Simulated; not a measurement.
# Molecular dynamics of C3H9NO

The input (input.yaml):

```yaml
crystal:
  periodic: [false, false, false]
  atoms:
    - { symbol: C, position_ang: [-1.86374, -0.079079, -1.280009] }
    - { symbol: C, position_ang: [-0.497291, -0.580778, -0.799431] }
    - { symbol: O, position_ang: [-0.044503, 0.321764, 0.272499] }
    - { symbol: C, position_ang: [1.306649, -0.048836, 0.81844] }
    - { symbol: "N", position_ang: [1.71485, 0.865753, 1.839165] }
    - { symbol: H, position_ang: [-2.251213, -0.72058, -2.090511] }
    - { symbol: H, position_ang: [-1.782071, 0.953154, -1.657608] }
    - { symbol: H, position_ang: [-2.589123, -0.084985, -0.45024] }
    - { symbol: H, position_ang: [0.238092, -0.58318, -1.633014] }
    - { symbol: H, position_ang: [-0.569961, -1.622493, -0.418604] }
    - { symbol: H, position_ang: [1.251201, -1.074165, 1.231357] }
    - { symbol: H, position_ang: [2.03636, -0.036451, -0.013715] }
    - { symbol: H, position_ang: [1.152938, 0.840012, 2.691646] }
    - { symbol: H, position_ang: [1.884713, 1.820665, 1.518926] }
magnetization:
  spin_polarized: true
basis:
  gaussian: { orbitals: "6-31G" }
hamiltonian:
  xc: blyp
md:
  timestep: 0.25
  n_steps: 246
  ensemble: nve
  temperature: 300.0
  initial_velocities: maxwell_boltzmann
  seed: 632150
  masses: [{ species: H, mass: 10.0 }]
```

Launched with:

```bash
$ dft run input.yaml --threads 2 --pin off --max-ram 3072MiB --backend cpu --events-out ev --progress --plain --runs-dir out
```

It starts from a relaxed structure.

Output, in part (one step line in 5, the closing report, with atoms numbered from 0):

```
md step     0: t =     0.00 fs  T =   300.0 K  F+E_penalty+E_count = -6789.59416212 eV  E_kin = 0.465336 eV  conserved = -6789.12882612 eV  (27 SCF iters)
md step     5: t =     1.25 fs  T =   282.7 K  F+E_penalty+E_count = -6789.56727806 eV  E_kin = 0.438474 eV  conserved = -6789.12880452 eV  (24 SCF iters)
md step    10: t =     2.50 fs  T =   237.1 K  F+E_penalty+E_count = -6789.49645291 eV  E_kin = 0.367722 eV  conserved = -6789.12873110 eV  (23 SCF iters)
md step    15: t =     3.75 fs  T =   181.7 K  F+E_penalty+E_count = -6789.41049605 eV  E_kin = 0.281857 eV  conserved = -6789.12863943 eV  (23 SCF iters)
md step    20: t =     5.00 fs  T =   139.3 K  F+E_penalty+E_count = -6789.34460563 eV  E_kin = 0.216026 eV  conserved = -6789.12857992 eV  (20 SCF iters)
md step    25: t =     6.25 fs  T =   124.4 K  F+E_penalty+E_count = -6789.32154867 eV  E_kin = 0.192963 eV  conserved = -6789.12858533 eV  (21 SCF iters)
md step    30: t =     7.50 fs  T =   136.0 K  F+E_penalty+E_count = -6789.33965962 eV  E_kin = 0.211014 eV  conserved = -6789.12864549 eV  (20 SCF iters)
md step    35: t =     8.75 fs  T =   159.7 K  F+E_penalty+E_count = -6789.37635690 eV  E_kin = 0.247638 eV  conserved = -6789.12871873 eV  (23 SCF iters)
md step    40: t =    10.00 fs  T =   176.9 K  F+E_penalty+E_count = -6789.40318638 eV  E_kin = 0.274420 eV  conserved = -6789.12876653 eV  (22 SCF iters)
md step    45: t =    11.25 fs  T =   175.4 K  F+E_penalty+E_count = -6789.40085502 eV  E_kin = 0.272083 eV  conserved = -6789.12877153 eV  (24 SCF iters)
md step    50: t =    12.50 fs  T =   153.3 K  F+E_penalty+E_count = -6789.36647198 eV  E_kin = 0.237734 eV  conserved = -6789.12873806 eV  (28 SCF iters)
md step    55: t =    13.75 fs  T =   118.4 K  F+E_penalty+E_count = -6789.31239490 eV  E_kin = 0.183712 eV  conserved = -6789.12868330 eV  (23 SCF iters)
md step    60: t =    15.00 fs  T =    84.4 K  F+E_penalty+E_count = -6789.25961421 eV  E_kin = 0.130985 eV  conserved = -6789.12862944 eV  (23 SCF iters)
md step    65: t =    16.25 fs  T =    64.7 K  F+E_penalty+E_count = -6789.22896473 eV  E_kin = 0.100368 eV  conserved = -6789.12859691 eV  (23 SCF iters)
md step    70: t =    17.50 fs  T =    67.4 K  F+E_penalty+E_count = -6789.23315339 eV  E_kin = 0.104556 eV  conserved = -6789.12859742 eV  (20 SCF iters)
md step    75: t =    18.75 fs  T =    92.5 K  F+E_penalty+E_count = -6789.27206439 eV  E_kin = 0.143433 eV  conserved = -6789.12863112 eV  (27 SCF iters)
md step    80: t =    20.00 fs  T =   131.5 K  F+E_penalty+E_count = -6789.33262531 eV  E_kin = 0.203937 eV  conserved = -6789.12868815 eV  (23 SCF iters)
md step    85: t =    21.25 fs  T =   170.5 K  F+E_penalty+E_count = -6789.39321939 eV  E_kin = 0.264472 eV  conserved = -6789.12874692 eV  (23 SCF iters)
md step    90: t =    22.50 fs  T =   195.3 K  F+E_penalty+E_count = -6789.43175341 eV  E_kin = 0.302970 eV  conserved = -6789.12878312 eV  (23 SCF iters)
md step    95: t =    23.75 fs  T =   197.6 K  F+E_penalty+E_count = -6789.43534438 eV  E_kin = 0.306568 eV  conserved = -6789.12877671 eV  (24 SCF iters)
md step   100: t =    25.00 fs  T =   179.8 K  F+E_penalty+E_count = -6789.40755311 eV  E_kin = 0.278825 eV  conserved = -6789.12872763 eV  (23 SCF iters)
md step   105: t =    26.25 fs  T =   154.2 K  F+E_penalty+E_count = -6789.36777373 eV  E_kin = 0.239110 eV  conserved = -6789.12866370 eV  (23 SCF iters)
md step   110: t =    27.50 fs  T =   136.7 K  F+E_penalty+E_count = -6789.34068810 eV  E_kin = 0.212064 eV  conserved = -6789.12862394 eV  (23 SCF iters)
md step   115: t =    28.75 fs  T =   137.4 K  F+E_penalty+E_count = -6789.34169227 eV  E_kin = 0.213062 eV  conserved = -6789.12863018 eV  (20 SCF iters)
md step   120: t =    30.00 fs  T =   154.8 K  F+E_penalty+E_count = -6789.36876538 eV  E_kin = 0.240093 eV  conserved = -6789.12867257 eV  (23 SCF iters)
md step   125: t =    31.25 fs  T =   178.6 K  F+E_penalty+E_count = -6789.40576892 eV  E_kin = 0.277046 eV  conserved = -6789.12872271 eV  (28 SCF iters)
md step   130: t =    32.50 fs  T =   196.2 K  F+E_penalty+E_count = -6789.43307572 eV  E_kin = 0.304322 eV  conserved = -6789.12875338 eV  (22 SCF iters)
md step   135: t =    33.75 fs  T =   199.4 K  F+E_penalty+E_count = -6789.43809885 eV  E_kin = 0.309347 eV  conserved = -6789.12875192 eV  (23 SCF iters)
md step   140: t =    35.00 fs  T =   188.0 K  F+E_penalty+E_count = -6789.42034777 eV  E_kin = 0.291623 eV  conserved = -6789.12872438 eV  (23 SCF iters)
md step   145: t =    36.25 fs  T =   168.1 K  F+E_penalty+E_count = -6789.38937589 eV  E_kin = 0.260687 eV  conserved = -6789.12868912 eV  (23 SCF iters)
md step   150: t =    37.50 fs  T =   148.0 K  F+E_penalty+E_count = -6789.35815752 eV  E_kin = 0.229496 eV  conserved = -6789.12866176 eV  (29 SCF iters)
md step   155: t =    38.75 fs  T =   134.2 K  F+E_penalty+E_count = -6789.33683171 eV  E_kin = 0.208182 eV  conserved = -6789.12864958 eV  (24 SCF iters)
md step   160: t =    40.00 fs  T =   129.8 K  F+E_penalty+E_count = -6789.33002731 eV  E_kin = 0.201377 eV  conserved = -6789.12865048 eV  (24 SCF iters)
md step   165: t =    41.25 fs  T =   134.5 K  F+E_penalty+E_count = -6789.33723290 eV  E_kin = 0.208572 eV  conserved = -6789.12866129 eV  (23 SCF iters)
md step   170: t =    42.50 fs  T =   145.3 K  F+E_penalty+E_count = -6789.35406369 eV  E_kin = 0.225385 eV  conserved = -6789.12867881 eV  (24 SCF iters)
md step   175: t =    43.75 fs  T =   157.9 K  F+E_penalty+E_count = -6789.37364222 eV  E_kin = 0.244944 eV  conserved = -6789.12869816 eV  (28 SCF iters)
md step   180: t =    45.00 fs  T =   167.7 K  F+E_penalty+E_count = -6789.38878225 eV  E_kin = 0.260071 eV  conserved = -6789.12871083 eV  (23 SCF iters)
md step   185: t =    46.25 fs  T =   171.8 K  F+E_penalty+E_count = -6789.39514533 eV  E_kin = 0.266436 eV  conserved = -6789.12870981 eV  (23 SCF iters)
md step   190: t =    47.50 fs  T =   170.8 K  F+E_penalty+E_count = -6789.39360892 eV  E_kin = 0.264912 eV  conserved = -6789.12869700 eV  (23 SCF iters)
md step   195: t =    48.75 fs  T =   168.0 K  F+E_penalty+E_count = -6789.38929510 eV  E_kin = 0.260610 eV  conserved = -6789.12868474 eV  (24 SCF iters)
md step   200: t =    50.00 fs  T =   166.6 K  F+E_penalty+E_count = -6789.38713861 eV  E_kin = 0.258454 eV  conserved = -6789.12868413 eV  (28 SCF iters)
md step   205: t =    51.25 fs  T =   167.0 K  F+E_penalty+E_count = -6789.38778977 eV  E_kin = 0.259095 eV  conserved = -6789.12869446 eV  (24 SCF iters)
md step   210: t =    52.50 fs  T =   167.0 K  F+E_penalty+E_count = -6789.38781139 eV  E_kin = 0.259106 eV  conserved = -6789.12870493 eV  (24 SCF iters)
md step   215: t =    53.75 fs  T =   164.2 K  F+E_penalty+E_count = -6789.38345211 eV  E_kin = 0.254745 eV  conserved = -6789.12870688 eV  (24 SCF iters)
md step   220: t =    55.00 fs  T =   158.1 K  F+E_penalty+E_count = -6789.37389856 eV  E_kin = 0.245199 eV  conserved = -6789.12869982 eV  (23 SCF iters)
md step   225: t =    56.25 fs  T =   150.2 K  F+E_penalty+E_count = -6789.36165980 eV  E_kin = 0.232971 eV  conserved = -6789.12868879 eV  (28 SCF iters)
md step   230: t =    57.50 fs  T =   143.1 K  F+E_penalty+E_count = -6789.35071704 eV  E_kin = 0.222036 eV  conserved = -6789.12868057 eV  (23 SCF iters)
md step   235: t =    58.75 fs  T =   138.7 K  F+E_penalty+E_count = -6789.34386466 eV  E_kin = 0.215184 eV  conserved = -6789.12868070 eV  (23 SCF iters)
md step   240: t =    60.00 fs  T =   136.7 K  F+E_penalty+E_count = -6789.34077023 eV  E_kin = 0.212082 eV  conserved = -6789.12868834 eV  (23 SCF iters)
md step   245: t =    61.25 fs  T =   135.2 K  F+E_penalty+E_count = -6789.33834517 eV  E_kin = 0.209649 eV  conserved = -6789.12869653 eV  (23 SCF iters)
md step   246: t =    61.50 fs  T =   134.7 K  F+E_penalty+E_count = -6789.33762213 eV  E_kin = 0.208925 eV  conserved = -6789.12869746 eV  (28 SCF iters)
Total energy: -6789.33792130 eV, -249.5035666293 hartree
Atom 0 at    -1.848533    -0.035365    -1.275376 Å, force     0.663698     0.538912    -0.441567 eV/Å
Atom 1 at    -0.512743    -0.671136    -0.805070 Å, force     0.245916    -0.030792     0.556781 eV/Å
Atom 2 at    -0.092466     0.176745     0.332571 Å, force     0.282566     0.300386     0.557354 eV/Å
Atom 3 at     1.319514    -0.037615     0.826779 Å, force     0.443066    -0.559978    -1.406049 eV/Å
Atom 4 at     1.723632     0.922297     1.793700 Å, force    -1.455580    -1.159464     2.310476 eV/Å
Atom 5 at    -2.351977    -0.597584    -2.054606 Å, force    -0.061578    -0.546908    -0.522274 eV/Å
Atom 6 at    -1.683794     0.996531    -1.687915 Å, force     0.088384    -0.550183     0.349270 eV/Å
Atom 7 at    -2.563479     0.050815    -0.457057 Å, force    -0.019056    -0.000745     0.505327 eV/Å
Atom 8 at     0.330549    -0.632329    -1.537220 Å, force    -0.558868    -0.109673    -0.299835 eV/Å
Atom 9 at    -0.606819    -1.746951    -0.455263 Å, force    -0.185234     0.631931    -0.355170 eV/Å
Atom 10 at     1.432761    -1.075747     1.173727 Å, force    -0.299040    -0.072437     0.682823 eV/Å
Atom 11 at     2.034308    -0.023926    -0.026185 Å, force    -0.260696     0.454623    -0.247253 eV/Å
Atom 12 at     1.119015     0.834967     2.670124 Å, force     1.009945     0.141676    -1.005762 eV/Å
Atom 13 at     1.709651     1.881564     1.511397 Å, force     0.106478     0.962651    -0.684120 eV/Å
Dipole moment:    -0.062506    -0.031113    -0.095117 e Å
```

All steps were run. The conserved energy stayed within 0.018 meV per atom of its start (net change 0.0092 meV per atom), so the integration is sound. Over the second half the temperature averaged 0.53 of the 300 K drawn at the start: a run that starts near a minimum puts about half its kinetic energy into the potential. A run of 0.061 ps of so small a system gives no equilibrium averages. Limits of this set-up: no polarisation functions.

The same pairs are bonded in the first frame and the last. Pairs count as bonded within 1.25 times the sum of covalent radii (0.12 Å more for H–H).

Last frame:

```xyz
14
Properties=species:S:1:pos:R:3
C -1.849 -0.035 -1.275
C -0.513 -0.671 -0.805
O -0.092 0.177 0.333
C 1.319 -0.038 0.827
N 1.724 0.922 1.794
H -2.352 -0.598 -2.055
H -1.684 0.997 -1.688
H -2.563 0.051 -0.457
H 0.331 -0.632 -1.537
H -0.607 -1.747 -0.455
H 1.433 -1.076 1.174
H 2.034 -0.024 -0.026
H 1.119 0.835 2.670
H 1.710 1.882 1.511
```

Time of the run: 15 min on 2 threads of Arm Neoverse N1, with other jobs on the host, peak memory 0.15 GiB.
